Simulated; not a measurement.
Z-matrix (Å, degrees):
```
C
C 1 1.381
C 1 1.382 2 122.6
F 1 1.336 2 118.3 3 -180.0
C 2 1.381 1 117.2 3 -0.0
H 2 1.082 1 121.4 3 180.0
C 3 1.387 1 118.2 2 0.0
H 3 1.082 1 119.8 2 -180.0
F 5 1.336 2 118.3 1 -180.0
C 5 1.382 2 122.6 1 -0.0
H 7 1.083 3 119.4 1 180.0
H 10 1.082 5 119.8 2 -180.0
```

Charge 0, multiplicity 1.

List the B3LYP/def2-TZVPP orbital energies in eV (the Gaussian-basis code of the program). (Estimate.)

Computed: Occupied: -672.24, -672.24, -279.60, -279.60, -277.59, -277.41, -277.31, -277.31, -33.85, -33.83, -24.09, -21.15, -20.90, -17.63, -17.42, -15.75, -14.58, -14.14, -13.77, -13.41, -13.05, -12.50, -12.20, -11.16, -10.59, -10.22, -10.15, -7.51, -7.14. Lowest empty: -0.85, -0.47, 1.09, 2.12, 2.18, 2.27, 2.90, 3.00.

B3LYP here is the variant with VWN-RPA as its local correlation; programs differ in this.
